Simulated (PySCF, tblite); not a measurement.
# CHO₂−: protonation, part 2 of 2

tblite 0.8.0 and PySCF 2.14.0. Atoms count from 0. The steps go on from the part before.

## Step 16: Single point (CHO2−): wavefunction

Geometry: PBE0-D3(BJ)/ma-def2-SVP.

Job settings and geometry (Å):

```
{"job": {"kind": "sp", "xc": "MP2", "basis": "ma-def2-TZVP", "grid": 2}, "charge": -1, "multiplicity": 1}
O     -0.989266    -0.765299     0.059473
C      0.010713    -0.023466    -0.009047
O      1.226523    -0.295992     0.040287
H     -0.226760     1.093716    -0.137116
```

Method: wavefunction single point, frozen core, gas phase.

The log of the run:

```text
final grid: 39000 points
cycle   1  E = -188.1296685358  dE =  3.544e-01  |g| = 8.834e-01  |ddm| = 1.486e+00
cycle   2  E = -188.2076039972  dE = -7.794e-02  |g| = 6.691e-01  |ddm| = 8.812e-01
cycle   3  E = -188.2798176443  dE = -7.221e-02  |g| = 3.539e-02  |ddm| = 3.705e-01
cycle   4  E = -188.2803973814  dE = -5.797e-04  |g| = 7.571e-03  |ddm| = 7.137e-02
cycle   5  E = -188.2804300900  dE = -3.271e-05  |g| = 2.536e-03  |ddm| = 2.047e-02
cycle   6  E = -188.2804337012  dE = -3.611e-06  |g| = 9.267e-04  |ddm| = 5.956e-03
cycle   7  E = -188.2804342701  dE = -5.689e-07  |g| = 2.589e-04  |ddm| = 2.409e-03
cycle   8  E = -188.2804343174  dE = -4.730e-08  |g| = 4.640e-05  |ddm| = 6.147e-04
cycle   9  E = -188.2804343190  dE = -1.622e-09  |g| = 1.279e-05  |ddm| = 1.570e-04
converged SCF energy = -188.2804343190
E(HF, exact integrals) = -188.2805425148
E(MP2) = -188.9172128440
```

Wall time 5.1 s (1 thread of Intel Xeon Platinum 8259CL at 2.50GHz, shared host); peak memory 0.49 GiB.

## Step 17: Single point (CH2O2): wavefunction

Geometry: PBE0-D3(BJ)/ma-def2-SVP.

Job settings and geometry (Å):

```
{"job": {"kind": "sp", "xc": "MP2", "basis": "ma-def2-TZVP", "grid": 2}, "charge": 0, "multiplicity": 1}
O     -1.047263    -0.693892    -0.249411
C      0.040664     0.053261    -0.070121
O      1.163375    -0.362126    -0.037012
H     -0.243955     1.119089     0.043962
H     -0.763473    -1.617766    -0.344565
```

Method: wavefunction single point, frozen core, gas phase.

The log of the run:

```text
final grid: 44368 points
cycle   1  E = -188.7259193686  dE =  5.514e-01  |g| = 7.731e-01  |ddm| = 1.555e+00
cycle   2  E = -188.7945410003  dE = -6.862e-02  |g| = 5.692e-01  |ddm| = 6.957e-01
cycle   3  E = -188.8479257060  dE = -5.338e-02  |g| = 6.229e-02  |ddm| = 2.959e-01
cycle   4  E = -188.8490504490  dE = -1.125e-03  |g| = 3.112e-02  |ddm| = 5.445e-02
cycle   5  E = -188.8493278951  dE = -2.774e-04  |g| = 8.841e-03  |ddm| = 2.871e-02
cycle   6  E = -188.8493801025  dE = -5.221e-05  |g| = 4.238e-03  |ddm| = 1.354e-02
cycle   7  E = -188.8493942970  dE = -1.419e-05  |g| = 1.441e-03  |ddm| = 8.680e-03
cycle   8  E = -188.8493957176  dE = -1.421e-06  |g| = 3.487e-04  |ddm| = 2.950e-03
cycle   9  E = -188.8493957809  dE = -6.333e-08  |g| = 6.048e-05  |ddm| = 6.569e-04
cycle  10  E = -188.8493957832  dE = -2.277e-09  |g| = 1.615e-05  |ddm| = 1.279e-04
converged SCF energy = -188.8493957832
E(HF, exact integrals) = -188.8494963646
E(MP2) = -189.4713783556
```

It took 6.3 s on 1 thread of Intel Xeon Platinum 8259CL at 2.50GHz, shared host; peak memory 0.53 GiB.

## Step 18: Protonation: MP2/ma-def2-TZVP

This step combines the energies above: geometries from PBE0-D3(BJ)/ma-def2-SVP, zero-point and thermal terms from PBE0-D3(BJ)/ma-def2-SVP.

Job settings and geometry (Å):

```
{"job": {"kind": "pa", "geom": {"xc": "PBE0", "basis": "ma-def2-SVP", "d3": "d3bj", "grid": 1}, "hess": 1, "level": {"xc": "MP2", "basis": "ma-def2-TZVP"}}, "charge": -1, "multiplicity": 1}
O     -0.989266    -0.765299     0.059473
C      0.010713    -0.023466    -0.009047
O      1.226523    -0.295992     0.040287
H     -0.226760     1.093716    -0.137116
```

Output (the driver's rows laid out field by field):

```text
protonation site by site, MP2/ma-def2-TZVP // PBE0-D3(BJ)/ma-def2-SVP

row 1
  formula                 CH2O2
  charge                  0
  multiplicity            1
  smiles                  O=CO
  kept                    yes
  pieces                  1
  point_group             Cs
  atom                    0
  element                 O
  electronic              1454.96
  enthalpy                1424.24
  free_energy             1394.67
  share_gas               1.0
```

Run time: 12 s. Hardware: 1 thread of Intel Xeon Platinum 8259CL at 2.50GHz, shared host; peak memory 0.53 GiB.

Energy given off on adding a proton (kJ/mol, gas phase, 298 K for the thermal columns):

```csv
site,product,electronic,enthalpy,free energy
O0,O=CO,1455.0,1424.2,1394.7
```

## Step 19: Single point (CHO2−): HF/ma-def2-TZVP

Geometry: PBE0-D3(BJ)/ma-def2-SVP.

Job settings and geometry (Å):

```
{"job": {"kind": "sp", "xc": "HF", "basis": "ma-def2-TZVP", "grid": 2}, "charge": -1, "multiplicity": 1}
O     -0.989266    -0.765299     0.059473
C      0.010713    -0.023466    -0.009047
O      1.226523    -0.295992     0.040287
H     -0.226760     1.093716    -0.137116
```

The log of the run:

```text
final grid: 39000 points
cycle   1  E = -188.1296685358  dE =  3.544e-01  |g| = 8.834e-01  |ddm| = 1.486e+00
cycle   2  E = -188.2076039972  dE = -7.794e-02  |g| = 6.691e-01  |ddm| = 8.812e-01
cycle   3  E = -188.2798176443  dE = -7.221e-02  |g| = 3.539e-02  |ddm| = 3.705e-01
cycle   4  E = -188.2803973814  dE = -5.797e-04  |g| = 7.571e-03  |ddm| = 7.137e-02
cycle   5  E = -188.2804300900  dE = -3.271e-05  |g| = 2.536e-03  |ddm| = 2.047e-02
cycle   6  E = -188.2804337012  dE = -3.611e-06  |g| = 9.267e-04  |ddm| = 5.956e-03
cycle   7  E = -188.2804342701  dE = -5.689e-07  |g| = 2.589e-04  |ddm| = 2.409e-03
cycle   8  E = -188.2804343174  dE = -4.730e-08  |g| = 4.640e-05  |ddm| = 6.147e-04
cycle   9  E = -188.2804343190  dE = -1.622e-09  |g| = 1.279e-05  |ddm| = 1.570e-04
converged SCF energy = -188.2804343190
```

Wall time 0.61 s (1 thread of Intel Xeon Platinum 8259CL at 2.50GHz, shared host).

## Step 20: Single point (CH2O2): HF/ma-def2-TZVP

Geometry: PBE0-D3(BJ)/ma-def2-SVP.

Job settings and geometry (Å):

```
{"job": {"kind": "sp", "xc": "HF", "basis": "ma-def2-TZVP", "grid": 2}, "charge": 0, "multiplicity": 1}
O     -1.047263    -0.693892    -0.249411
C      0.040664     0.053261    -0.070121
O      1.163375    -0.362126    -0.037012
H     -0.243955     1.119089     0.043962
H     -0.763473    -1.617766    -0.344565
```

The log of the run:

```text
final grid: 44368 points
cycle   1  E = -188.7259193686  dE =  5.514e-01  |g| = 7.731e-01  |ddm| = 1.555e+00
cycle   2  E = -188.7945410003  dE = -6.862e-02  |g| = 5.692e-01  |ddm| = 6.957e-01
cycle   3  E = -188.8479257060  dE = -5.338e-02  |g| = 6.229e-02  |ddm| = 2.959e-01
cycle   4  E = -188.8490504490  dE = -1.125e-03  |g| = 3.112e-02  |ddm| = 5.445e-02
cycle   5  E = -188.8493278951  dE = -2.774e-04  |g| = 8.841e-03  |ddm| = 2.871e-02
cycle   6  E = -188.8493801025  dE = -5.221e-05  |g| = 4.238e-03  |ddm| = 1.354e-02
cycle   7  E = -188.8493942970  dE = -1.419e-05  |g| = 1.441e-03  |ddm| = 8.680e-03
cycle   8  E = -188.8493957176  dE = -1.421e-06  |g| = 3.487e-04  |ddm| = 2.950e-03
cycle   9  E = -188.8493957809  dE = -6.333e-08  |g| = 6.048e-05  |ddm| = 6.569e-04
cycle  10  E = -188.8493957832  dE = -2.277e-09  |g| = 1.615e-05  |ddm| = 1.279e-04
converged SCF energy = -188.8493957832
```

Run time: 0.62 s. Hardware: 1 thread of Intel Xeon Platinum 8259CL at 2.50GHz, shared host.

## Step 21: Protonation: HF/ma-def2-TZVP

This step combines the energies above: geometries from PBE0-D3(BJ)/ma-def2-SVP, zero-point and thermal terms from PBE0-D3(BJ)/ma-def2-SVP.

Job settings and geometry (Å):

```
{"job": {"kind": "pa", "geom": {"xc": "PBE0", "basis": "ma-def2-SVP", "d3": "d3bj", "grid": 1}, "hess": 1, "level": {"xc": "HF", "basis": "ma-def2-TZVP"}}, "charge": -1, "multiplicity": 1}
O     -0.989266    -0.765299     0.059473
C      0.010713    -0.023466    -0.009047
O      1.226523    -0.295992     0.040287
H     -0.226760     1.093716    -0.137116
```

Output (the driver's rows laid out field by field):

```text
protonation site by site, HF/ma-def2-TZVP // PBE0-D3(BJ)/ma-def2-SVP

row 1
  formula                 CH2O2
  charge                  0
  multiplicity            1
  smiles                  O=CO
  kept                    yes
  pieces                  1
  point_group             Cs
  atom                    0
  element                 O
  electronic              1493.81
  enthalpy                1463.09
  free_energy             1433.52
  share_gas               1.0
```

Run time: 1.4 s. Hardware: 1 thread of Intel Xeon Platinum 8259CL at 2.50GHz, shared host.

Energy given off on adding a proton (kJ/mol, gas phase, 298 K for the thermal columns):

```csv
site,product,electronic,enthalpy,free energy
O0,O=CO,1493.8,1463.1,1433.5
```

## Step 22: Summary of results

This closing draws on all 2 parts.

```
                                             quantity                     value
            strongest single infrared mode (GFN2-xTB)     1832 cm⁻¹, 847 km/mol
                         zero-point energy (GFN2-xTB)             11.7 kcal/mol
                                          point group                       C2v
                 rotational constants (main isotopes)  108.00, 12.32, 11.06 GHz
proton affinity (−ΔH), O0 (B3LYP-D3(BJ)/ma-def2-TZVP)             1429.6 kJ/mol
     proton affinity (−ΔH), O0 (CCSD(T)/ma-def2-TZVP)             1437.6 kJ/mol
         proton affinity (−ΔH), O0 (MP2/ma-def2-TZVP)             1424.2 kJ/mol
          proton affinity (−ΔH), O0 (HF/ma-def2-TZVP)             1463.1 kJ/mol
```

In words: All 6 modes are real, so the xTB geometry is a minimum. The strongest single mode, at 1832 cm⁻¹, moves mainly C1. Unscaled tight-binding wavenumbers are off by several per cent, some by more. Its intensities can rank the bands wrongly. The optimisation took 6 steps and gained 0.035 eV; among the close pairs (by a distance rule), C1–H3 changed most, from 1.190 to 1.149 Å (PBE0/ma-def2-SVP). The proton affinity (−ΔH) at O0 is 1429.6 kJ/mol at B3LYP-D3(BJ)/ma-def2-TZVP; zero-point and thermal terms move it by -30.7 kJ/mol from the electronic value.
